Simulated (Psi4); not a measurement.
# CCSD(T)/def2-SV(P) (sweep point 1) run of H3O+ (oxonium)

Aim: the vertical electron affinity of H3O+ (oxonium) at CCSD(T)/def2-SV(P) (sweep point 1), from 2 runs. 

Program for the calculation: Psi4 1.11.

### Step 1. Starting point

The species is H3O+ (4 atoms), meant as a singlet with charge +1. SMILES: `[OH3+]`. Geometry: relaxed at GFN2-xTB.

Bond lengths: O1–H2 0.983 Å, O1–H3 0.983 Å, O1–H4 0.984 Å. Angles: H2–O1–H3 112.0°, H2–O1–H4 112.0°, H3–O1–H4 112.0°.

### Step 2. The energy at CCSD(T)/def2-SV(P) (sweep point 1)

The input, job.py:

```python
import psi4

psi4.set_memory('1600 MB')
psi4.set_num_threads(1)
psi4.set_output_file('h3o.out', False)

geom = psi4.geometry("""
1 1
O      0.37048081    -0.11531109    -0.10752542
H      0.40483603     1.73748979     0.03112379
H     -0.78123168    -0.69281139    -1.44692550
H      0.00591484    -0.92936731     1.52334602
units bohr
symmetry c1
""")

psi4.set_options(dict(puream=True, scf_type='pk', num_frozen_docc=1))

e, wfn = psi4.energy('ccsd(t)/def2-SV(P)', molecule=geom, return_wfn=True)
print(f'total energy {e:.8f} hartree = {e * 27.211386:.5f} eV')
```

Run with:

```sh
$ python job.py
```

h3o.out:

```text
Psi4 1.11 release

   => Loading Basis Set <=

    Name: DEF2-SV(P)
    Role: ORBITAL
    Keyword: BASIS

         ---------------------------------------------------------
                                   SCF
                              RHF Reference
                        1 Threads,   1525 MiB Core
         ---------------------------------------------------------

  ==> Geometry <==

    Molecular point group: c1
    Full point group: C1

    Geometry (in Bohr), charge = 1, multiplicity = 1:

       Center              X                  Y                   Z               Mass
    ------------   -----------------  -----------------  -----------------  -----------------
         O            0.078530273036    -0.024442322348    -0.022793006337    15.994914619570
         H            0.112885493036     1.828358557652     0.115856203663     1.007825032230
         H           -1.073182216964    -0.601942622348    -1.362193086337     1.007825032230
         H           -0.286035696964    -0.838498542348     1.608078433663     1.007825032230

  Running in c1 symmetry.

  Rotational constants: A =     10.90795  B =     10.90756  C =      6.28897 [cm^-1]
  Rotational constants: A = 327011.96724  B = 327000.42043  C = 188538.67733 [MHz]
  Nuclear repulsion =   13.886771319558083

  Charge       = 1
  Multiplicity = 1
  Electrons    = 10
  Nalpha       = 5
  Nbeta        = 5

  ==> Algorithm <==

  SCF Algorithm Type is PK.
  DIIS enabled.
  MOM disabled.
  Fractional occupation disabled.
  Guess Type is SAD.
  Energy threshold   = 1.00e-08
  Density threshold  = 1.00e-08
  Integral threshold = 1.00e-12

  ==> Primary Basis <==

  Basis Set: DEF2-SV(P)
    Blend: DEF2-SV(P)
    Number of shells: 12
    Number of basis functions: 20
    Number of Cartesian functions: 21
    Spherical Harmonics?: true
    Max angular momentum: 2

  ==> Integral Setup <==

  Using in-core PK algorithm.
   Calculation information:
      Number of atoms:                   4
      Number of AO shells:              12
      Number of primitives:             24
      Number of atomic orbitals:        21
      Number of basis functions:        20

      Integral cutoff                 1.00e-12
      Number of threads:                 1

  Performing in-core PK
  Using 44310 doubles for integral storage.
  We computed 3081 shell quartets total.
  Whereas there are 3081 unique shell quartets.

  ==> DiskJK: Disk-Based J/K Matrices <==

    J tasked:                  Yes
    K tasked:                  Yes
    wK tasked:                  No
    Memory [MiB]:             1144
    Schwarz Cutoff:          1E-12

  Minimum eigenvalue in the overlap matrix is 5.5697043593E-02.
  Reciprocal condition number of the overlap matrix is 1.3247008129E-02.
    Using symmetric orthogonalization.

  ==> Pre-Iterations <==

  SCF Guess: Superposition of Atomic Densities via on-the-fly atomic UHF (no occupation information).

   -------------------------
    Irrep   Nso     Nmo
   -------------------------
     A         20      20
   -------------------------
    Total      20      20
   -------------------------

  ==> Iterations <==

                        Total Energy        Delta E     RMS |[F,P]|

   @RHF iter SAD:   -76.28211962154541   -7.62821e+01   0.00000e+00
   @RHF iter   1:   -76.17353932832262    1.08580e-01   1.23168e-02 DIIS/ADIIS
   @RHF iter   2:   -76.20695988938120   -3.34206e-02   4.66913e-03 DIIS/ADIIS
   @RHF iter   3:   -76.21025125125519   -3.29136e-03   1.53758e-03 DIIS/ADIIS
   @RHF iter   4:   -76.21074502748669   -4.93776e-04   2.40946e-04 DIIS/ADIIS
   @RHF iter   5:   -76.21075521355139   -1.01861e-05   3.60775e-05 DIIS
   @RHF iter   6:   -76.21075561379065   -4.00239e-07   3.83078e-06 DIIS
   @RHF iter   7:   -76.21075561905016   -5.25951e-09   3.93353e-07 DIIS
   @RHF iter   8:   -76.21075561909240   -4.22347e-11   4.04433e-08 DIIS
   @RHF iter   9:   -76.21075561909272   -3.26850e-13   2.84549e-09 DIIS
  Energy and wave function converged.

  ==> Post-Iterations <==

    Orbital Energies [Eh]
    ---------------------

    Doubly Occupied:

       1A    -20.995213     2A     -1.784487     3A     -1.138103
       4A     -1.137968     5A     -0.959462

    Virtual:

       6A     -0.133754     7A     -0.033958     8A     -0.033896
       9A      0.445442    10A      0.445687    11A      0.534522
      12A      0.799385    13A      0.973989    14A      0.974008
      15A      1.106487    16A      2.461645    17A      2.461680
      18A      2.745114    19A      2.982910    20A      2.983132

    Final Occupation by Irrep:
              A
    DOCC [     5 ]
    NA   [     5 ]
    NB   [     5 ]

  @RHF Final Energy:   -76.21075561909272

   => Energetics <=

    Nuclear Repulsion Energy =             13.8867713195580826
    One-Electron Energy =                -128.1645875120775315
    Two-Electron Energy =                  38.0670605734267298
    Total Energy =                        -76.2107556190927227

Computation Completed

Properties will be evaluated at   0.000000,   0.000000,   0.000000 [a0]

Properties computed using the SCF density matrix

 Multipole Moments:

 ------------------------------------------------------------------------------------
     Multipole            Electronic (a.u.)      Nuclear  (a.u.)        Total (a.u.)
 ------------------------------------------------------------------------------------

 L = 1.  Multiply by 2.5417464519 to convert [e a0] to [Debye]
 Dipole X            :         -0.0746741           -0.6180902           -0.6927644
 Dipole Y            :          0.0232187            0.1923788            0.2155975
 Dipole Z            :          0.0216933            0.1793975            0.2010908
 Magnitude           :                                                    0.7528893

 ------------------------------------------------------------------------------------

	total time  =          0 seconds =       0.00 minutes
 MINTS: Wrapper to libmints.

   Calculation information:
      Number of threads:                 1
      Number of atoms:                   4
      Number of AO shells:              12
      Number of SO shells:              12
      Number of primitives:             24
      Number of atomic orbitals:        21
      Number of basis functions:        20

      Number of irreps:                  1
      Integral cutoff                 1.00e-12
      Number of functions per irrep: [  20 ]

 OEINTS: Overlap, kinetic, potential, dipole, and quadrupole integrals
         stored in file 35.

      Computing two-electron integrals...done
      Computed 17366 non-zero two-electron integrals.
        Stored in file 33.

	Wfn Parameters:
	--------------------
	Wavefunction         = CCSD_T
	Number of irreps     = 1
	Number of MOs        = 20
	Number of active MOs = 19
	AO-Basis             = NONE
	Semicanonical        = false
	Reference            = RHF
	Print Level          = 1

	IRREP	# MOs	# FZDC	# DOCC	# SOCC	# VIRT	# FZVR
	-----	-----	------	------	------	------	------
	 A	   20	    1	    4	    0	    15	    0
	Transforming integrals...
	IWL integrals will be deleted.
	(OO|OO)...
	Presorting SO-basis two-electron integrals.
	Sorting File: SO Ints (nn|nn) nbuckets = 1
	Constructing frozen core operators
	Starting first half-transformation.
	Sorting half-transformed integrals.
	First half integral transformation complete.
	Starting second half-transformation.
	Two-electron integral transformation complete.
	(OO|OV)...
	Starting second half-transformation.
	Two-electron integral transformation complete.
	(OO|VV)...
	Starting second half-transformation.
	Two-electron integral transformation complete.
	(OV|OO)...
	Starting first half-transformation.
	Sorting half-transformed integrals.
	First half integral transformation complete.
	Starting second half-transformation.
	Two-electron integral transformation complete.
	(OV|OV)...
	Starting second half-transformation.
	Two-electron integral transformation complete.
	(OV|VV)...
	Starting second half-transformation.
	Two-electron integral transformation complete.
	(VV|OO)...
	Starting first half-transformation.
	Sorting half-transformed integrals.
	First half integral transformation complete.
	Starting second half-transformation.
	Two-electron integral transformation complete.
	(VV|OV)...
	Starting second half-transformation.
	Two-electron integral transformation complete.
	(VV|VV)...
	Starting second half-transformation.
	Two-electron integral transformation complete.
	Frozen core energy     =    -62.30935717338138

	Size of irrep 0 of <ab|cd> integrals:      0.051 (MW) /      0.405 (MB)
	Total:                                     0.051 (MW) /      0.405 (MB)

	Size of irrep 0 of <ia|bc> integrals:      0.013 (MW) /      0.108 (MB)
	Total:                                     0.013 (MW) /      0.108 (MB)

	Size of irrep 0 of tijab amplitudes:       0.004 (MW) /      0.029 (MB)
	Total:                                     0.004 (MW) /      0.029 (MB)

	Nuclear Rep. energy          =     13.88677131955808
	SCF energy                   =    -76.21075561909272
	One-electron energy          =    -45.53629856111891
	Two-electron energy          =     17.74812879584950
	Reference energy             =    -76.21075561909271

	total time  =          0 seconds =       0.00 minutes
            **************************
            *                        *
            *        CCENERGY        *
            *                        *
            **************************

    Nuclear Rep. energy (wfn)     =   13.886771319558083
    SCF energy          (wfn)     =  -76.210755619092723
    Reference energy    (file100) =  -76.210755619092708

    Input parameters:
    -----------------
    Wave function   =     CCSD_T
    Reference wfn   =     RHF
    Brueckner       =     No
    Memory (Mbytes) =     1600.0
    Maxiter         =     50
    R_Convergence   =     1.0e-07
    E_Convergence   =     1.0e-06
    Restart         =     Yes
    DIIS            =     Yes
    AO Basis        =     NONE
    ABCD            =     NEW
    Cache Level     =     2
    Cache Type      =     LOW
    Print Level     =     1
    Num. of threads =     1
    # Amps to Print =     10
    Print MP2 Amps? =     No
    Analyze T2 Amps =     No
    Print Pair Ener =     No
    Local CC        =     No
    SCS-MP2         =     False
    SCSN-MP2        =     False
    SCS-CCSD        =     False

MP2 correlation energy -0.1905490585499522
                Solving CC Amplitude Equations
                ------------------------------
  Iter             Energy              RMS        T1Diag      D1Diag    New D1Diag    D2Diag
  ----     ---------------------    ---------   ----------  ----------  ----------   --------
     0        -0.190549058549952    0.000e+00    0.000000    0.000000    0.000000    0.102993
     1        -0.196535401986516    2.789e-02    0.004059    0.006735    0.006735    0.111044
     2        -0.200873877400525    9.987e-03    0.005055    0.008080    0.008080    0.116669
     3        -0.201235834731829    2.202e-03    0.005467    0.008676    0.008676    0.117683
     4        -0.201270793998687    5.243e-04    0.005510    0.008711    0.008711    0.117842
     5        -0.201281146633646    1.257e-04    0.005522    0.008715    0.008715    0.117860
     6        -0.201280458264392    3.932e-05    0.005524    0.008712    0.008712    0.117857
     7        -0.201280381363403    1.164e-05    0.005525    0.008711    0.008711    0.117856
     8        -0.201280284074472    2.516e-06    0.005526    0.008711    0.008711    0.117856
     9        -0.201280250411689    4.267e-07    0.005526    0.008711    0.008711    0.117856
    10        -0.201280256388711    6.651e-08    0.005526    0.008711    0.008711    0.117856

    Iterations converged.

    Largest TIA Amplitudes:
              2   7         0.0064184917
              1   8         0.0064143724
              0   0        -0.0063422114
              2   1        -0.0050732522
              1   2        -0.0050712301
              3   0         0.0046903925
              3   6        -0.0030483108
              2  13         0.0029327837
              1  14         0.0029316879
              0   6        -0.0026839719

    Largest TIjAb Amplitudes:
      3   3   6   6        -0.0477148668
      2   2   3   3        -0.0303577481
      1   1   4   4        -0.0303420454
      2   2   1   1        -0.0301893220
      1   1   2   2        -0.0301650938
      2   2   7   7        -0.0270160711
      1   1   8   8        -0.0270159305
      2   3   7   6        -0.0245585640
      3   2   6   7        -0.0245585640
      1   3   8   6        -0.0245575308

    SCF energy       (wfn)                    =  -76.210755619092723
    Reference energy (file100)                =  -76.210755619092708

    Opposite-spin MP2 correlation energy      =   -0.143621500182294
    Same-spin MP2 correlation energy          =   -0.046927558367659
    Singles MP2 correlation energy            =   -0.000000000000000
    MP2 correlation energy                    =   -0.190549058549952
      * MP2 total energy                      =  -76.401304677642656

    Opposite-spin CCSD correlation energy     =   -0.159998746465876
    Same-spin CCSD correlation energy         =   -0.041281509922835
    Singles CCSD correlation energy           =    0.000000000000000
    CCSD correlation energy                   =   -0.201280256388711
      * CCSD total energy                     =  -76.412035875481422

            **************************
            *                        *
            *        CCTRIPLES       *
            *                        *
            **************************

    Wave function   =    CCSD_T
    Reference wfn   =      RHF

    Nuclear Rep. energy (wfn)                =   13.886771319558083
    SCF energy          (wfn)                =  -76.210755619092723
    Reference energy    (file100)            =  -76.210755619092708
    CCSD energy         (file100)            =   -0.201280256388711
    Total CCSD energy   (file100)            =  -76.412035875481422

    Number of ijk index combinations:               20
    Approx. words needed per explicit thread:           13500
    Number of threads for explicit ijk threading:    1

    MKL num_threads set to 1 for explicit threading.

    (T) energy                                =   -0.001881294285044
      * CCSD(T) total energy                  =  -76.413917169766464
```

Standard output:

```text
total energy -76.41391717 hartree = -2079.32860 eV
```

It took 3.9 s on 1 thread of Intel Xeon Platinum 8488C (Sapphire Rapids), shared host; peak memory 0.18 GiB.

(Continued in part 2 of 2.)
